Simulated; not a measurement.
Coupled-cluster diagnostics for the cluster Al2N.

Geometry of the doublet (PBE0-D4/def2-TZVP):

```xyz
3

Al    1.023   -0.345   -1.331
Al   -1.023    0.343    1.332
N     0.000    0.001    0.000
```

Correlated methods freeze 11 core orbitals. At PBE0-D4/def2-TZVP a triplet of charge 1 lies 0.20 eV below the restricted singlet at the same geometry. The structure comes from a short search, and lower isomers may exist.

Geometry of the charge 0 quartet (PBE0-D4/def2-TZVP):

```tsv
atom	x (Å)	y (Å)	z (Å)
Al1	-0.013	-1.666	-0.307
Al2	0.012	1.666	0.308
N3	0.001	0.000	0.000
```

**Question.** Estimate the CCSD(T) correlation energy, the shares of MP2 and (T), T1 and the reference's ⟨S²⟩ for: charge 0, doublet, own geometry in def2-TZVPP; charge 0, doublet, own geometry in def2-TZVPD; charge 0, quartet, own geometry in def2-TZVPP; charge 1, singlet, vertical in def2-TZVPP; charge -1, singlet, vertical in def2-TZVPD; and the rough time on 4 threads of Arm Neoverse V2 on a shared host.

**Answer.** 
| state | basis | correlation (eV) | MP2 share (%) | (T) share (%) | T1 | ⟨S²⟩ (pure) | wall time | remarks |
| --- | --- | --- | --- | --- | --- | --- | --- | --- |
| charge 0, doublet, own geometry | def2-TZVPP | -8.264 | 85.1 | 4.0 | 0.151 | 1.14 (0.75) | 19 s | flagged by the program, large T1, spin-contaminated |
| charge 0, doublet, own geometry | def2-TZVPD | -8.267 | 85.1 | 4.1 | 0.151 | 1.14 (0.75) | 31 s | flagged by the program, large T1, spin-contaminated |
| charge 0, quartet, own geometry | def2-TZVPP | -8.371 | 86.4 | 6.0 | 0.070 | 4.11 (3.75) | 9 s | large T1, spin-contaminated |
| charge 1, singlet, vertical | def2-TZVPP | -10.363 | 92.2 | 8.6 | 0.041 | 0.00 (0.00) | 4 s | flagged by the program, large T1, restricted SCF unstable |
| charge -1, singlet, vertical | def2-TZVPD | -10.119 | 91.4 | 5.8 | 0.021 | 0.00 (0.00) | 1.4 s | large T1 |
Customary marks for T1 are 0.02 (closed shells), 0.045 (open shells) and about 0.05 (3d metals). T1 exceeds 0.02 in 5 of 5 rows and 0.045 in 3; the higher it lies, the less the single-reference result can be trusted.
